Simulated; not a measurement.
**Equilibrium lattice constant a of hcp La (model structure) at several levels of theory**

No measured value is used here.

| level (code) | value (Å) |
|---|---|
| LDA | ? |
| PBE | 3.782 |
| PBEsol | 3.659 |
| r²SCAN | 3.820 |
| HSE06 | 3.852 |

Problem. Complete the blanks.

Solution. 
- LDA, value (Å): 3.580

HSE06: exact exchange on metals is sensitive to the k mesh and can open a false gap. K meshes differ between the levels. The program's density-functional and Hartree–Fock values are scalar-relativistic unless marked +SOC, with PAW data made under PBE.

A model structure was made by putting elements into a prototype or built by hand; here it ended with the formula and space group of a phase in our tables.
